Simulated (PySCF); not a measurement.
Simulated outer-valence photoelectron spectrum of 2-chlorothiazole (`Clc1nccs1`). Level of theory: EOM-IP-CCSD/aug-cc-pVDZ in PySCF, restricted Hartree–Fock reference, 14 core orbitals frozen, non-relativistic, gas phase, PBE0-D3(BJ)/def2-SVP geometry.

Each root has a Gaussian of 0.6 eV full width with its one-hole share as area; cross sections and vibrations are left out, and the highest printed point is 100.

(ionisation energy (eV), intensity): (8.4, 0), (8.6, 2), (8.8, 9), (9.0, 29), (9.2, 50), (9.4, 46), (9.6, 23), (9.8, 8), (10.0, 11), (10.2, 41), (10.4, 87), (10.6, 100), (10.8, 62), (11.0, 21), (11.2, 5), (11.4, 7), (11.6, 24), (11.8, 48), (12.0, 58), (12.2, 56), (12.4, 59), (12.6, 58), (12.8, 54), (13.0, 57), (13.2, 45), (13.4, 21), (13.6, 5), (13.8, 1), (14.0, 2), (14.2, 12), (14.4, 43), (14.6, 87), (14.8, 96), (15.0, 58), (15.2, 19), (15.4, 4), (15.6, 0)

Task: Where are the maxima, and how many lines lie under the curve?

Result: 6 maxima, at 9.3, 10.5, 12.0, 12.5, 13.0 and 14.7 eV, from 8 lines. At this width some lines have no maximum of their own.

Task: List the lines with their holes.

Result: 
```
E (eV)  leading hole (HF orbital)  area  Koopmans (eV)
  9.28                       HOMO  0.96           9.40
 10.54                     HOMO-2  0.94          12.32
 10.56                     HOMO-1  0.94          11.14
 11.92                     HOMO-3  0.95          13.04
 12.48                     HOMO-4  0.94          13.53
 13.06                     HOMO-5  0.95          14.21
 14.69                     HOMO-6  0.95          16.01
 14.78                     HOMO-7  0.90          16.40
```

The widest gap, 1.63 eV, lies between 13.06 and 14.69 eV. Only orbitals with −ε under 21 eV, eight at most, were ionised, so the high end of the curve may lack lines.

Cost: the PySCF run behind this (8 atoms in its input) took 6.8 min of wall time on one thread of Arm Neoverse V1, with a peak memory of 2.9 GiB. The host was shared, so the time is rough.
